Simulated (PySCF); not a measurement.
Gas-phase reaction: 2 CH3SiF3 + 2 (CH3)3SiH + Si2H6 = 4 ethylsilane + 2 SiF3

Computed with PySCF and rigid-rotor harmonic-oscillator thermochemistry at 1 bar. † marks an energy on the PBE0/def2-TZVP geometry and frequencies; other levels use their own. MP2 and CCSD(T) freeze the core. 6-31G* has spherical d functions here. Open shells (unrestricted): SiF3 (multiplicity 2); the rest are closed-shell singlets. MP2 isn't extrapolated to the basis-set limit. CCSD(T) isn't extrapolated to the basis-set limit.

```csv
level,"ΔH°(298 K), kJ"
BLYP/def2-TZVP†,583
CCSD(T)/def2-SVP†,(withheld)
HF/6-31G*,(withheld)
M06-2X/def2-TZVP†,629
MP2/def2-SVP†,(withheld)
PBE/def2-SVP,(withheld)
LDA/def2-TZVP†,660
ωB97X-V/def2-TZVP†,645
```

### Question
Fill in the missing entries.

### Answer

- CCSD(T)/def2-SVP†, ΔH°(298 K), kJ: 581
- HF/6-31G*, ΔH°(298 K), kJ: 551
- MP2/def2-SVP†, ΔH°(298 K), kJ: 587
- PBE/def2-SVP, ΔH°(298 K), kJ: 589
